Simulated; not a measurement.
Elastic constant C12 (GPa) of solids drawn from the class of halides, at two levels: PBE (plane waves, PAW), and HSE06 (plane waves, PAW).

```csv
solid,PBE,HSE06,shift (%)
CsCl-type TlBr,11.7,11.8,+0.9
cubic perovskite KZnF₃,47.1,51.0,+8.3
CsCl-type TlCl,13.2,13.4,+1.5
fluorite SrCl₂,17.1,18.1,+5.8
cubic perovskite KMgF₃,38.7,42.0,+8.5
rock-salt AgBr,31.8,31.1,-2.2
```

The shifts are taken from the rounded constants in the table, so the small ones are rough. They run from -2.2 % to +8.5 %, with a median of +3.7 %.

Over all 6 rows HSE06 is the larger in 5.

The program's runs of these crystals have no spin polarisation.

Spin–orbit coupling is left out, also for the solids with elements from indium on (CsCl-type TlBr, CsCl-type TlCl); its size isn't shown.

Each level is taken at its own relaxed cell. The program's density-functional and Hartree–Fock values are scalar-relativistic unless marked +SOC, with PAW data made under PBE.
